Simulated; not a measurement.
The gradient vanishes at this geometry of OH2 (point group D∞h).

```xyz
3

O      0.0000     0.0000     0.0000
H      0.0000     0.0000     0.9221
H      0.0000     0.0000    -0.9221
```
Charge 0, spin multiplicity 1.

Problem. Minimum or saddle, according to Hartree-Fock/def2-TZVP, restricted as run?

Solution. Saddle of order 2, 1747i, 1747i cm⁻¹. Harmonic wavenumbers (cm⁻¹): 1747i, 1747i, 4253, 4672. The lowest imaginary mode moves mainly H2, H3. Stepping along it and relaxing lowers the energy by 32.1 kcal/mol: the bonds are kept, in a shape that is bent, 107° (that point against this one: sorted bond angles differing by up to 73°), and the point group is then C2v (minimum).
